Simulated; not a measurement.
Si(OMe)H3 (CH₆OSi). Charge 0, multiplicity 1. Geometry relaxed at PBE0-D4/def2-TZVP.

Cartesian coordinates in Å:
```
Si 0.311 -0.468 -1.190
O -0.443 -0.609 0.262
C -0.376 0.395 1.247
H 0.658 0.583 1.560
H -0.944 0.061 2.116
H -0.809 1.337 0.891
H -0.187 0.724 -1.934
H 0.008 -1.708 -1.941
H 1.783 -0.315 -1.011
```

Estimate the harmonic wavenumbers at RKS PBE0-D4/def2-TZVP (unscaled). Is this a minimum?

98, 133, 215, 715, 724, 787, 940, 955, 978, 1155, 1182, 1216, 1482, 1495, 1498, 2199, 2204, 2257, 3011, 3071, 3121 cm⁻¹. Yes, no mode is imaginary beyond noise. Zero-point energy 176.1 kJ/mol. Run time 36 s (4 threads of Arm Neoverse V2 on a shared host).
